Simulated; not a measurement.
**Worked example: C2H3F3 + C2H2F3 → C2H3F2 + C2H2F4**

Species: C2H3F3 (1,1,2-trifluoroethane) `FCC(F)F`, singlet; C2H2F3 `[CH2]C(F)(F)F`, doublet; C2H3F2 `[CH2]C(F)F`, doublet; C2H2F4 (norflurane) `FCC(F)(F)F`, singlet. A radical takes F: the energy is the difference in strength between two C–F bonds in different surroundings.

Shapes, held fixed at every level: PBE0-D4/def2-TZVP. Flexible molecules stand in one conformer, not always the lowest. Programs: an electronic-structure code. The zero-point and thermal change to 298 K, harmonic and unscaled (PBE0-D4/def2-TZVP), is -0.5 kJ/mol.

At CCSD(T)/CBS estimate; 1 Eh = 2625.50 kJ/mol:

| species | energy (Eh) |
| --- | --- |
| C2H3F3 | -377.271383 |
| C2H2F3 | -376.619628 |
| C2H3F2 | -277.417996 |
| C2H2F4 | -476.471257 |

Problem. Work out ΔH(298 K) of the reaction at this level.

Solution. 
1. Products less reactants: (-277.417996) + (-476.471257) − [(-377.271383) + (-376.619628)] = 0.001758 Eh = +4.6 kJ/mol.
2. With the thermal change: +4.6 + (-0.5) = +4.1 kJ/mol.

Other levels give +4.0 (r2SCAN0-D4/def2-TZVPP) to +5.1 kJ/mol (HF/def2-TZVPP). No measured value is set beside it here. Open shells run unrestricted. The CBS estimate extrapolates MP2 from def2-TZVPP and def2-QZVPP and adds CCSD(T) − MP2 in the triple-zeta set, cores frozen.

Run times: 28 of the runs behind this (inputs of 7 to 8 atoms) needed 0.7 s to 5.7 min of wall time each (median 6.5 s), on 2 to 4 threads of AMD EPYC 7R13 (where recorded), plus one NVIDIA H100 GPU for one of the runs. Some hosts and some GPUs were shared, so the times are rough. The program was a development build.
